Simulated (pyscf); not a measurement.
`[AsH2][InH]` [doublet] → `[As]=[InH]` [doublet] + `[H][H]`, a 1,1-elimination (doublet surface; As–H, As–H broken, H–H formed). Optimised with ωB97X-D3(BJ)/def2-SVP in PySCF. Energies in kcal/mol from the reactant's lowest minimum found.

Small-basis levels: PySCF, no dispersion term, spherical d functions. AM1 to PM7: differences of heats of formation from MOPAC. GFN2-xTB: tblite. Open shells are spin-unrestricted. 

| level | barrier | reaction energy |
|---|---|---|
| MP2/6-31G*+LANL2DZ | 48.0 | +17.8 |
| SVWN5/6-31G*+LANL2DZ | (withheld) | +28.2 |
| B3LYP/LANL2DZ | 43.6 | +21.5 |
| B3LYP/6-311+G**+LANL2DZ | 45.4 | +24.9 |
| GFN2-xTB | 60.6 | +41.4 |
| AM1 | 22.6 | +30.5 |
| PM6 | (withheld) | +49.8 |
| ωB97M-D3(BJ)/def2-TZVP | (withheld) | +24.8 |

Question: Complete the blanks.

Answer: 
- SVWN5/6-31G*+LANL2DZ, barrier: 40.7
- PM6, barrier: 26.9
- ωB97M-D3(BJ)/def2-TZVP, barrier: 45.9

Against the last row the barrier runs from -23.3 (AM1) to +14.7 kcal/mol (GFN2-xTB). At AM1, PM6 this geometry lies under one side, so the entry may be no barrier of that level: it is a single point on another level's saddle. ωB97M-D3(BJ)/def2-TZVP has limits of its own. The same reactants have a lower exit, to [HAs=In]• + H₂ (barrier +28.0 kcal/mol at ωB97M-D3(BJ), against +45.9 kcal/mol here). •As=InH lies 20.5 kcal/mol over its isomer [HAs=In]• (electronic energy, ωB97M-D3(BJ)). This is the saddle that the search found; another between the same sides may lie lower. The term symbol of open-shell •As=InH was not checked; spin-orbit terms are left out. In the def2 sets elements up to Kr have no core potential. Elements past Kr carry the def2 core potentials, without spin-orbit coupling.
